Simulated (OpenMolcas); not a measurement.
# A workflow on O2F (SMILES [O]OF)

Aim: the energy (UHF/ANO-L-MB), then the vertical excitations (CASSCF(3,2)/ANO-L-VTZP), then the vertical excitations (CASSCF(3,2)/ANO-L-VTZP), then the vertical excitations (CASPT2(3,2)/ANO-L-VTZP), then the excited states (NEVPT2(3,2)/ANO-L-VTZP), then the excited states (CASPT2[IPEA 0](3,2)/ANO-L-VTZP), then the excited states (CASPT2[IPEA 0](3,2)/ANO-L-VTZP) of O2F. 

The results are computed with OpenMolcas 26.06.

## 1. Starting point

O2F: 3 atoms, total charge 0, spin state doublet. As SMILES, `[O]OF`. Geometry: relaxed at GFN2-xTB.

Bond lengths: O1–O2 1.194 Å. A long bond or contact: O2–F3 1.563 Å.

## 2. The energy at UHF/ANO-L-MB (run 1)

step1.input

```
&GATEWAY
  XBAS
  O.ANO-L-MB
  F.ANO-L-MB
  End of Basis
  ZMAT
  O1
  O2 1 1.19371
  F3 2 1.563004 1 113.04017
  End of ZMAT

&SEWARD

&SCF
  UHF
  Spin=2
  PrOrbitals=1
```

The run is started by

```console
$ export MOLCAS_MEM=1860
$ pymolcas step1.input > step1.log
```

The program printed:

```text
--- Start Module: gateway ---
[...]
--- Stop Module: gateway /rc=_RC_ALL_IS_WELL_ ---
--- Start Module: seward ---
[...]
      Basis functions           15
--- Stop Module: seward /rc=_RC_ALL_IS_WELL_ ---
--- Start Module: scf ---
[...]
       Convergence after  28 Iterations
[...]
::    Total SCF energy                               -248.8168904661
[...]
      Total spin, S                                     0.7892341475
[...]
      Total electronic charge=   25.000000
      Total            charge=   -0.000000
[...]
      Dipole Moment (debye):
      Origin of the operator (angstrom)=    0.5359    0.0000    1.0472
                   X= -1.4219E-01               Y= -1.7268E-16               Z= -1.5019E-01           Total=  2.0682E-01
      Quadrupole Moment (debye*angstrom):
[...]
--- Stop Module: scf /rc=_RC_ALL_IS_WELL_ ---
[...]
```

Run time: 2.1 s. Hardware: 1 thread of Arm Neoverse V2, shared host; peak memory 0.37 GiB.

## 3. The excited states at CASSCF(3,2)/ANO-L-VTZP (RICD fitting, 2 states averaged) (run 2)

step2.input

```
* FO2 CASSCF

&GATEWAY
  XBAS
  O.ANO-L-MB
  F.ANO-L-MB
  End of Basis
  ZMAT
  O1
  O2 1 1.19371
  F3 2 1.563004 1 113.04017
  End of ZMAT

&SEWARD

&RASSCF
  FileOrb
  $CurrDir/step1.UnaOrb
  Alter
  1
  1 10 12
  Spin
  2
  Nactel
  3 0 0
  Inactive
  11
  Ras2
  2
  CIRoot
  2 2 1
  OrbListing
  Nothing
>>> COPY $Project.RunFile RUNFIL1
>>> COPY $Project.RasOrb INPORB

&GATEWAY
  XBAS
  O.ANO-L-VTZP
  F.ANO-L-VTZP
  End of Basis
  ZMAT
  O1
  O2 1 1.19371
  F3 2 1.563004 1 113.04017
  End of ZMAT
  RICD

&SEWARD
>>> COPY $Project.RunFile RUNFIL2

&EXPBAS

&RASSCF
  FileOrb
  $Project.ExpOrb
  Spin
  2
  Nactel
  3 0 0
  Inactive
  11
  Ras2
  2
  CIRoot
  2 2 1
  OrbListing
  Nothing
  OrbAppear
  Compact
```

The run is started by

```console
$ export MOLCAS_MEM=1860
$ pymolcas step2.input > step2.log
```

The program printed:

```text
--- Start Module: gateway ---
[...]
--- Stop Module: gateway /rc=_RC_ALL_IS_WELL_ ---
[...]
      Basis functions           15
[...]
      Number of active orbitals                  2
[...]
      Spin quantum number                      0.5
[...]
      Active orbitals                            2
[...]
      Number of CSFs                             2
[...]
      Number of root(s) required                 2
[...]
      Convergence after 28 iterations
[...]
      printout of CI-coefficients larger than  0.05 for root  1
      energy=    -248.773763
      conf/sym  11     Coeff  Weight
             1  2u   1.00000 1.00000
[...]
      Natural orbitals and occupation numbers for root  1
      sym 1:   2.000000   1.000000
      Natural orbitals and occupation numbers for root  2
      sym 1:   1.000000   2.000000
      ************************************************************************************************************************
      *                                                    Final results                                                     *
[...]
::    RASSCF root number  1 Total energy:   -248.77376327
::    RASSCF root number  2 Total energy:   -248.70761919
[...]
      Basis functions           90
[...]
--- Start Module: expbas ---
[...]
--- Stop Module: expbas /rc=_RC_ALL_IS_WELL_ ---
--- Start Module: rasscf ---
[...]
      Convergence after 15 iterations
[...]
      Natural orbitals and occupation numbers for root  1
      sym 1:   2.000000   1.000000
      Natural orbitals and occupation numbers for root  2
      sym 1:   1.000000   2.000000
      ************************************************************************************************************************
      *                                                    Final results                                                     *
[...]
::    RASSCF root number  1 Total energy:   -248.99911026
::    RASSCF root number  2 Total energy:   -248.91716380
[...]
      Total electronic charge=   25.000000
      Total            charge=   -0.000000
[...]
      Dipole Moment (debye):
      Origin of the operator (angstrom)=    0.5359    0.0000    1.0472
                   X= -3.9981E-01               Y=  5.7230E-13               Z= -4.3892E-01           Total=  5.9371E-01
      Quadrupole Moment (debye*angstrom):
[...]
--- Stop Module: rasscf /rc=_RC_ALL_IS_WELL_ ---
[...]
```

It took 9.3 s on 1 thread of Arm Neoverse V2, shared host; peak memory 0.37 GiB.

## 4. The vertical excitations at CASSCF(3,2)/ANO-L-VTZP (RICD fitting, PCM acetone, 2 states averaged) (run 3)

step3.inp

```
&GATEWAY
 XBAS
 O.ANO-L-VTZP
 F.ANO-L-VTZP
 End of Basis
 ZMAT
 O1
 O2 1 1.19371
 F3 2 1.563004 1 113.04017
 End of ZMAT
 RICD
 RF-Input
 PCM-Model
 Solvent=acetone
 End of RF-Input

&SEWARD

&RASSCF
 FileOrb=$CurrDir/step2.RasOrb
 Spin=2
 Nactel=3 0 0
 Inactive=11
 Ras2=2
 CIRoot=2 2 1
 OrbListing=Nothing
 OrbAppear=Compact
 RFRoot=1
```

The run is started by

```console
$ export MOLCAS_MEM=1860
$ pymolcas step3.inp > step3.log
```

The program printed:

```text
--- Start Module: gateway ---
[...]
--- Stop Module: gateway /rc=_RC_ALL_IS_WELL_ ---
--- Start Module: seward ---
[...]
      Basis functions           90
--- Stop Module: seward /rc=_RC_ALL_IS_WELL_ ---
[...]
--- Start Module: rasscf ---
[...]
      Number of active orbitals                  2
[...]
      Spin quantum number                      0.5
[...]
      Active orbitals                            2
[...]
      Number of CSFs                             2
[...]
      Number of root(s) required                 2
[...]
      Convergence after 22 iterations
[...]
      printout of CI-coefficients larger than  0.05 for root  1
      energy=    -249.002361
      conf/sym  11     Coeff  Weight
             1  2u   1.00000 1.00000
[...]
      Natural orbitals and occupation numbers for root  1
      sym 1:   2.000000   1.000000
      Natural orbitals and occupation numbers for root  2
      sym 1:   1.000000   2.000000
      ************************************************************************************************************************
      *                                                    Final results                                                     *
[...]
::    RASSCF root number  1 Total energy:   -249.00236073
::    RASSCF root number  2 Total energy:   -248.91612053
[...]
      Total electronic charge=   25.000000
      Total            charge=   -0.000000
[...]
      Dipole Moment (debye):
      Origin of the operator (angstrom)=    0.5359    0.0000    1.0472
                   X= -8.1330E-01               Y= -1.2530E-04               Z= -7.1642E-01           Total=  1.0838E+00
      Quadrupole Moment (debye*angstrom):
[...]
--- Stop Module: rasscf /rc=_RC_ALL_IS_WELL_ ---
[...]
```

It took 16 s on 1 thread of Arm Neoverse V2, shared host; peak memory 0.084 GiB.

## 5. The excited states at CASPT2(3,2)/ANO-L-VTZP (RICD fitting, ipea shift 0.25 Eh, pt2 variant XDW, real shift 0.1 Eh, 2 states averaged) (run 4)

step4.input

```
* FO2 CASPT2
>>> EXPORT MOLCAS_PRINT=2
&GATEWAY
XBAS
O.ANO-L-VTZP
F.ANO-L-VTZP
End of Basis
ZMAT
O1
O2 1 1.19371
F3 2 1.563004 1 113.04017
End of ZMAT
RICD
&SEWARD
&RASSCF
FileOrb
$CurrDir/step2.RasOrb
Spin
2
Nactel
3 0 0
Inactive
11
Ras2
2
CIRoot
2 2 1
OrbListing
Nothing
OrbAppear
Compact
&CASPT2
XMultistate
all
DWMS
100
DWType
1
Shift
0.1
Frozen
0
```

The run is started by

```console
$ export MOLCAS_MEM=1860
$ pymolcas step4.input > step4.log
```

The program printed:

```text
--- Start Module: gateway ---
[...]
--- Stop Module: gateway /rc=_RC_ALL_IS_WELL_ ---
[...]
      Basis functions           90
[...]
--- Start Module: rasscf ---
[...]
      Number of active orbitals                  2
[...]
      Spin quantum number                      0.5
[...]
      Active orbitals                            2
[...]
      Number of CSFs                             2
[...]
      Number of root(s) required                 2
[...]
      Convergence after  4 iterations
[...]
      printout of CI-coefficients larger than  0.05 for root  1
      energy=    -248.999110
      conf/sym  11     Coeff  Weight
             1  2u   1.00000 1.00000
[...]
      Natural orbitals and occupation numbers for root  1
      sym 1:   2.000000   1.000000
      Natural orbitals and occupation numbers for root  2
      sym 1:   1.000000   2.000000
      ************************************************************************************************************************
      *                                                    Final results                                                     *
[...]
::    RASSCF root number  1 Total energy:   -248.99911023
::    RASSCF root number  2 Total energy:   -248.91716383
[...]
      Total electronic charge=   25.000000
      Total            charge=   -0.000000
[...]
      Dipole Moment (debye):
      Origin of the operator (angstrom)=    0.5359    0.0000    1.0472
                   X= -3.9984E-01               Y=  1.1709E-12               Z= -4.3894E-01           Total=  5.9375E-01
      Quadrupole Moment (debye*angstrom):
[...]
--- Stop Module: rasscf /rc=_RC_ALL_IS_WELL_ ---
[...]
--- Start Module: caspt2 ---
[...]
 ###    WARNING: User changed nr of frozen orbitals.                         ###
 ###############################################################################
[...]
      Total energy:            -249.6399377634
[...]
      Reference weight:           0.85586
[...]
::    XDW-CASPT2 Root  1     Total energy:   -249.75167538
::    XDW-CASPT2 Root  2     Total energy:   -249.63993776
[...]
--- Stop Module: caspt2 /rc=_RC_ALL_IS_WELL_ ---
[...]
```

Run time: 7.2 s. Hardware: 1 thread of Arm Neoverse V2, shared host; peak memory 0.084 GiB.

## 6. The excited states at NEVPT2(3,2)/ANO-L-VTZP (RICD fitting, pt2 variant QD-PC-NEVPT2, 2 states averaged) (run 5)

step5.input

```
>>> EXPORT MOLCAS_PRINT=2

&gateway
 xbas
 O.ANO-L-VTZP
 F.ANO-L-VTZP
 End of Basis
 zmat
 O1
 O2 1 1.19371
 F3 2 1.563004 1 113.04017
 End of ZMAT
 ricd

&seward

&rasscf
 fileorb=$CurrDir/step2.RasOrb
 spin=2
 nactel=3 0 0
 inactive=11
 ras2=2
 ciroot=2 2 1
 orblisting=Nothing
 orbappear=Compact

&caspt2
 pc-nevpt2
 multistate=all
```

The run is started by

```console
$ export MOLCAS_MEM=1860
$ pymolcas step5.input > step5.log
```

The program printed:

```text
--- Start Module: gateway ---
[...]
--- Stop Module: gateway /rc=_RC_ALL_IS_WELL_ ---
[...]
      Basis functions           90
[...]
--- Start Module: rasscf ---
[...]
      Number of active orbitals                  2
[...]
      Spin quantum number                      0.5
[...]
      Active orbitals                            2
[...]
      Number of CSFs                             2
[...]
      Number of root(s) required                 2
[...]
      Convergence after  4 iterations
[...]
      printout of CI-coefficients larger than  0.05 for root  1
      energy=    -248.999110
      conf/sym  11     Coeff  Weight
             1  2u   1.00000 1.00000
[...]
      Natural orbitals and occupation numbers for root  1
      sym 1:   2.000000   1.000000
      Natural orbitals and occupation numbers for root  2
      sym 1:   1.000000   2.000000
      ************************************************************************************************************************
      *                                                    Final results                                                     *
[...]
::    RASSCF root number  1 Total energy:   -248.99911023
::    RASSCF root number  2 Total energy:   -248.91716383
[...]
      Total electronic charge=   25.000000
      Total            charge=   -0.000000
[...]
      Dipole Moment (debye):
      Origin of the operator (angstrom)=    0.5359    0.0000    1.0472
                   X= -3.9984E-01               Y=  1.1709E-12               Z= -4.3894E-01           Total=  5.9375E-01
      Quadrupole Moment (debye*angstrom):
[...]
--- Stop Module: rasscf /rc=_RC_ALL_IS_WELL_ ---
[...]
--- Start Module: caspt2 ---
[...]
::    QD-PC-NEVPT2 Root  1     Total energy:   -249.71949299
::    QD-PC-NEVPT2 Root  2     Total energy:   -249.61201343
[...]
::    QD-SC-NEVPT2 Root  1     Total energy:   -249.71949177
::    QD-SC-NEVPT2 Root  2     Total energy:   -249.61201291
[...]
--- Stop Module: caspt2 /rc=_RC_ALL_IS_WELL_ ---
[...]
```

Wall time 6.6 s (1 thread of Arm Neoverse V2, shared host); peak memory 0.098 GiB.

## 7. The excited states at CASPT2[IPEA 0](3,2)/ANO-L-VTZP (RICD fitting, ipea shift 0 Eh, pt2 variant RMS, 2 states averaged) (run 6)

step6.inp

```
>>> EXPORT MOLCAS_PRINT=2

&GATEWAY
  XBAS
  O.ANO-L-VTZP
  F.ANO-L-VTZP
  End of Basis
  ZMAT
  O1
  O2 1 1.19371
  F3 2 1.563004 1 113.04017
  End of ZMAT
  RICD

&SEWARD

&RASSCF
  FILEORB = $CurrDir/step2.RasOrb
  SPIN = 2
  NACTEL = 3 0 0
  INACTIVE = 11
  RAS2 = 2
  CIROOT = 2 2 1
  ORBLISTING = Nothing
  ORBAPPEAR = Compact

&CASPT2
  RMULTISTATE = all
  IPEA = 0
  IMAGINARY = 0.2
  PROPERTIES
```

The run is started by

```console
$ export MOLCAS_MEM=1860
$ pymolcas step6.inp > step6.log
```

The program printed:

```text
--- Start Module: gateway ---
[...]
--- Stop Module: gateway /rc=_RC_ALL_IS_WELL_ ---
[...]
      Basis functions           90
[...]
--- Start Module: rasscf ---
[...]
      Number of active orbitals                  2
[...]
      Spin quantum number                      0.5
[...]
      Active orbitals                            2
[...]
      Number of CSFs                             2
[...]
      Number of root(s) required                 2
[...]
      Convergence after  4 iterations
[...]
      printout of CI-coefficients larger than  0.05 for root  1
      energy=    -248.999110
      conf/sym  11     Coeff  Weight
             1  2u   1.00000 1.00000
[...]
      Natural orbitals and occupation numbers for root  1
      sym 1:   2.000000   1.000000
      Natural orbitals and occupation numbers for root  2
      sym 1:   1.000000   2.000000
      ************************************************************************************************************************
      *                                                    Final results                                                     *
[...]
::    RASSCF root number  1 Total energy:   -248.99911023
::    RASSCF root number  2 Total energy:   -248.91716383
[...]
--- Stop Module: rasscf /rc=_RC_ALL_IS_WELL_ ---
[...]
--- Start Module: caspt2 ---
[...]
      Total energy:            -249.6292851611
[...]
      Reference weight:           0.84127
[...]
      Total electronic charge=   25.000000
      Total            charge=   -0.000000
[...]
      Dipole Moment (debye):
      Origin of the operator (angstrom)=    0.5359    0.0000    1.0472
                   X= -3.6538E-01               Y= -1.6996E-15               Z= -3.3048E-01           Total=  4.9266E-01
      Quadrupole Moment (debye*angstrom):
[...]
::    RMS-CASPT2 Root  1     Total energy:   -249.73663014
::    RMS-CASPT2 Root  2     Total energy:   -249.62928516
[...]
--- Stop Module: caspt2 /rc=_RC_ALL_IS_WELL_ ---
[...]
```

It took 7.8 s on 1 thread of Arm Neoverse V2, shared host; peak memory 0.1 GiB.

## 8. The excited states at CASPT2[IPEA 0](3,2)/ANO-L-VTZP (RICD fitting, ipea shift 0 Eh, pt2 variant MS, 2 states averaged, sigma1 shift 0.2) (run 7)

step7.inp

```
&GATEWAY
 XBAS
 O.ANO-L-VTZP
 F.ANO-L-VTZP
 End of Basis
 ZMAT
 O1
 O2 1 1.19371
 F3 2 1.563004 1 113.04017
 End of ZMAT
 RICD

&SEWARD

&RASSCF
 FileOrb=$CurrDir/step2.RasOrb
 Spin=2
 Nactel=3 0 0
 Inactive=11
 Ras2=2
 CIRoot=2 2 1
 OrbListing=Nothing
 OrbAppear=Compact

&CASPT2
 Multistate=all
 IPEA=0
 Sig1=0.2

&RASSI
 NrOfJobIphs=1 all
 IphNames
 JOBMIX
 EJob
```

The run is started by

```console
$ export MOLCAS_MEM=1860
$ pymolcas step7.inp > step7.log
```

The program printed:

```text
--- Start Module: gateway ---
[...]
--- Stop Module: gateway /rc=_RC_ALL_IS_WELL_ ---
[...]
      Basis functions           90
[...]
      Number of active orbitals                  2
[...]
      Spin quantum number                      0.5
[...]
      Active orbitals                            2
[...]
      Number of CSFs                             2
[...]
      Number of root(s) required                 2
[...]
      Convergence after  4 iterations
[...]
      printout of CI-coefficients larger than  0.05 for root  1
      energy=    -248.999110
      conf/sym  11     Coeff  Weight
             1  2u   1.00000 1.00000
[...]
      Natural orbitals and occupation numbers for root  1
      sym 1:   2.000000   1.000000
      Natural orbitals and occupation numbers for root  2
      sym 1:   1.000000   2.000000
      ************************************************************************************************************************
      *                                                    Final results                                                     *
[...]
::    RASSCF root number  1 Total energy:   -248.99911023
::    RASSCF root number  2 Total energy:   -248.91716383
[...]
      Total electronic charge=   25.000000
      Total            charge=   -0.000000
[...]
      Dipole Moment (debye):
      Origin of the operator (angstrom)=    0.5359    0.0000    1.0472
                   X= -3.9984E-01               Y=  1.1709E-12               Z= -4.3894E-01           Total=  5.9375E-01
      Quadrupole Moment (debye*angstrom):
[...]
--- Start Module: caspt2 ---
[...]
::    MS-CASPT2 Root  1     Total energy:   -249.73667081
::    MS-CASPT2 Root  2     Total energy:   -249.62937956
[...]
--- Stop Module: caspt2 /rc=_RC_ALL_IS_WELL_ ---
[...]
--- Start Module: rassi ---
[...]
 ###    WARNING: EJOB used when HEFF is available, possible                  ###
 ###    extra interaction between states is ignored!                         ###
 ###############################################################################
[...]
::    RASSI State    1     Total energy:    -249.73667080759560
::    RASSI State    2     Total energy:    -249.62937955694576
[...]
  SPIN-FREE ENERGIES:
  (Shifted by EMIN (a.u.) =       -249.7366708076)
 SF State       Relative EMIN(au)   Rel lowest level(eV)    D:o, cm**(-1)
     1             0.0000000000        0.0000000000              0.0000
     2             0.1072912506        2.9195436622          23547.7077
[...]
--- Stop Module: rassi /rc=_RC_ALL_IS_WELL_ ---
[...]
```

It took 6.9 s on 1 thread of Arm Neoverse V2, shared host; peak memory 0.098 GiB.

## 9. Outcome

| quantity | value |
| --- | --- |
| run 1, UHF/ANO-L-MB: total energy | -248.81689 Eh |
| run 1, UHF/ANO-L-MB: dipole moment | 0.21 D |
| run 1, UHF/ANO-L-MB: HOMO energy (highest over α and β) | -16.67 eV |
| run 1, UHF/ANO-L-MB: LUMO energy (lowest over α and β) | 1.58 eV |
| run 1, UHF/ANO-L-MB: ⟨S²⟩ | 1.412 |
| run 2, CASSCF(3,2)/ANO-L-VTZP: energy of the lowest of 2 roots | -248.99911 Eh |
| run 2, CASSCF(3,2)/ANO-L-VTZP: dipole moment (CASSCF density) | 1.68 D |
| run 2, CASSCF(3,2)/ANO-L-VTZP: lowest excitation energy within this active space | 2.23 eV |
| run 3, CASSCF(3,2)/ANO-L-VTZP: energy of the lowest of 2 roots | -249.00236 Eh |
| run 3, CASSCF(3,2)/ANO-L-VTZP: dipole moment (CASSCF density) | 2.19 D |
| run 3, CASSCF(3,2)/ANO-L-VTZP: lowest excitation energy within this active space | 2.35 eV |
| run 4, CASPT2(3,2)/ANO-L-VTZP: energy of the lowest of 2 roots | -249.75168 Eh |
| run 4, CASPT2(3,2)/ANO-L-VTZP: dipole moment (CASSCF density) | 1.68 D |
| run 4, CASPT2(3,2)/ANO-L-VTZP: lowest excitation energy within this active space | 3.04 eV |
| run 5, NEVPT2(3,2)/ANO-L-VTZP: energy of the lowest of 2 roots | -249.71949 Eh |
| run 5, NEVPT2(3,2)/ANO-L-VTZP: dipole moment (CASSCF density) | 1.68 D |
| run 5, NEVPT2(3,2)/ANO-L-VTZP: lowest excitation energy within this active space | 2.92 eV |
| run 6, CASPT2[IPEA 0](3,2)/ANO-L-VTZP: energy of the lowest of 2 roots | -249.73663 Eh |
| run 6, CASPT2[IPEA 0](3,2)/ANO-L-VTZP: dipole moment (CASSCF density) | 1.68 D |
| run 6, CASPT2[IPEA 0](3,2)/ANO-L-VTZP: lowest excitation energy within this active space | 2.92 eV |
| run 7, CASPT2[IPEA 0](3,2)/ANO-L-VTZP: energy of the lowest of 2 roots | -249.73667 Eh |

**Reading.** ⟨S²⟩ (run 1, UHF/ANO-L-MB) is 1.41 where a pure doublet has 0.75: the reference is spin-contaminated. Mulliken charges (run 1, UHF/ANO-L-MB) run from -0.06 on F3 to +0.05 on O2.
